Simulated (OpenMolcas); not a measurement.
**C5H8 (1,4-pentadiene): HCTH407/aug-pcseg-1 (RICD fitting)**

Aim: the vertical ionisation energy of C5H8 (1,4-pentadiene) at HCTH407/aug-pcseg-1 (RICD fitting), from 2 runs. 

The calculation is run with OpenMolcas 26.06.

9 further runs of the same task are left out: 9 set aside as unsound or not needed.

## (1) The system as given

The species is C5H8 (13 atoms), meant as a singlet with charge 0. As SMILES, `C=CCC=C`. Geometry: relaxed at GFN2-xTB. This is one conformer, not always the lowest.

Bond lengths: C1–C2 1.319 Å, C2–C3 1.500 Å, C3–C4 1.499 Å, C4–C5 1.319 Å, C1–H6 1.078 Å, C1–H7 1.077 Å, C2–H8 1.082 Å, C3–H9 1.093 Å, C3–H10 1.093 Å, C4–H11 1.082 Å, C5–H12 1.078 Å, C5–H13 1.077 Å. Some angles: C1–C2–C3 124.6°, C2–C3–C4 110.1°, C3–C4–C5 124.5°, C1–C2–H8 120.5°, C3–C2–H8 114.9°, C2–C1–H6 121.7°, C2–C1–H7 122.1°, C2–C3–H9 109.5°, C2–C3–H10 109.5°, C4–C3–H9 109.6°.

## (2) A single-point energy at HCTH407/aug-pcseg-1 (RICD fitting)

File job.input:

```
&GATEWAY
BasLib=$CurrDir
Coord
13
angstrom
C       -0.906290       1.599370      -1.456390
C        0.033190       0.869740      -0.885910
C       -0.163690      -0.529690      -0.383450
C        0.054360      -0.579240       1.099200
C        1.008250      -1.271090       1.692140
H       -1.901840       1.217590      -1.615080
H       -0.721900       2.603810      -1.797240
H        1.025800       1.273180      -0.733350
H       -1.179730      -0.860330      -0.615570
H        0.544730      -1.198740      -0.878890
H       -0.630350       0.023410       1.681230
H        1.703780      -1.874920       1.131590
H        1.133690      -1.273090       2.761710
Basis=aug-pcseg-1
Group=NoSym
RICD
&SEWARD
&SCF
KSDFT=GGA_XC_HCTH_407
Thresholds=1e-06 0.001 0.001 0.01
PrOrbitals=0
```

The basis set aug-pcseg-1 is read from a file made from the Basis Set Exchange's data (not shown).

Command:

```sh
$ export MOLCAS_MEM=1860
$ pymolcas job.input > job.log
```

The log of the run:

```text
--- Start Module: gateway ---
[...]
--- Stop Module: gateway /rc=_RC_ALL_IS_WELL_ ---
--- Start Module: seward ---
[...]
      Basis functions          187
--- Stop Module: seward /rc=_RC_ALL_IS_WELL_ ---
[...]
--- Start Module: scf ---
[...]
       Convergence after  10 Iterations
[...]
::    Total KS-DFT energy                            -195.2633069325
[...]
      Total spin, S                                     0.0000000000
[...]
      Total electronic charge=   38.000000
      Total            charge=   -0.000000
[...]
      Dipole Moment (debye):
      Origin of the operator (angstrom)=    0.0042    0.0144    0.0106
                   X= -3.3218E-02               Y= -1.0958E-01               Z= -8.0030E-02           Total=  1.3970E-01
      Quadrupole Moment (debye*angstrom):
[...]
--- Stop Module: scf /rc=_RC_ALL_IS_WELL_ ---
[...]
```

It took 32 s on 1 thread of AMD EPYC 7R43 (Zen 3), shared host; peak memory 0.28 GiB.

## (3) The doublet cation at the same level

File job.inp:

```
* C5H8 Kohn-Sham DFT
>>> EXPORT MOLCAS_PRINT=2
&GATEWAY
BasLib=$CurrDir
Coord
13
angstrom
C       -0.906290       1.599370      -1.456390
C        0.033190       0.869740      -0.885910
C       -0.163690      -0.529690      -0.383450
C        0.054360      -0.579240       1.099200
C        1.008250      -1.271090       1.692140
H       -1.901840       1.217590      -1.615080
H       -0.721900       2.603810      -1.797240
H        1.025800       1.273180      -0.733350
H       -1.179730      -0.860330      -0.615570
H        0.544730      -1.198740      -0.878890
H       -0.630350       0.023410       1.681230
H        1.703780      -1.874920       1.131590
H        1.133690      -1.273090       2.761710
Basis=aug-pcseg-1
Group=NoSym
RICD
&SEWARD
&SCF
UHF
Charge=1
Spin=2
KSDFT=GGA_XC_HCTH_407
Thresholds=1e-06 0.001 0.001 0.01
PrOrbitals=0
```

The basis set aug-pcseg-1 is read from a file made from the Basis Set Exchange's data (not shown).

Command:

```sh
$ export MOLCAS_MEM=1860
$ pymolcas job.inp > job.log
```

The log of the run:

```text
--- Start Module: gateway ---
[...]
--- Stop Module: gateway /rc=_RC_ALL_IS_WELL_ ---
--- Start Module: seward ---
[...]
      Basis functions          187
--- Stop Module: seward /rc=_RC_ALL_IS_WELL_ ---
[...]
--- Start Module: scf ---
[...]
       Convergence after  20 Iterations
[...]
::    Total KS-DFT energy                            -194.9235076965
[...]
      Total spin, S                                     0.5021481956
[...]
      Total electronic charge=   37.000000
      Total            charge=    1.000000
[...]
      Dipole Moment (debye):
      Origin of the operator (angstrom)=    0.0042    0.0144    0.0106
                   X=  6.5723E-02               Y=  2.1042E-01               Z=  1.4986E-01           Total=  2.6656E-01
      Center of Charge (angstrom)
[...]
--- Stop Module: scf /rc=_RC_ALL_IS_WELL_ ---
[...]
```

Run time: 84 s. Hardware: 1 thread of AMD EPYC 7R43 (Zen 3), shared host; peak memory 0.28 GiB.

## (4) Results

At HCTH407/aug-pcseg-1 (RICD fitting):

```
                                          quantity          value
                        singlet C5H8: total energy  -195.26331 Eh
                       singlet C5H8: dipole moment         0.14 D
                         singlet C5H8: HOMO energy       -6.44 eV
                         singlet C5H8: LUMO energy       -1.31 eV
                       singlet C5H8: HOMO–LUMO gap        5.13 eV
                      doublet cation: total energy  -194.92351 Eh
doublet cation: HOMO energy (highest over α and β)      -12.44 eV
 doublet cation: LUMO energy (lowest over α and β)      -12.07 eV
                              doublet cation: ⟨S²⟩          0.754
vertical ionisation energy (to the doublet cation)       9.246 eV
```

**Reading.** Removing an electron at fixed nuclei costs 9.25 eV (892 kJ/mol). −ε(HOMO) before ionisation, 6.44 eV, is 2.81 eV below this ionisation energy. Mulliken charges (singlet C5H8) run from -0.51 on C4 to +0.23 on H9; in a basis this large or diffuse they mean little.
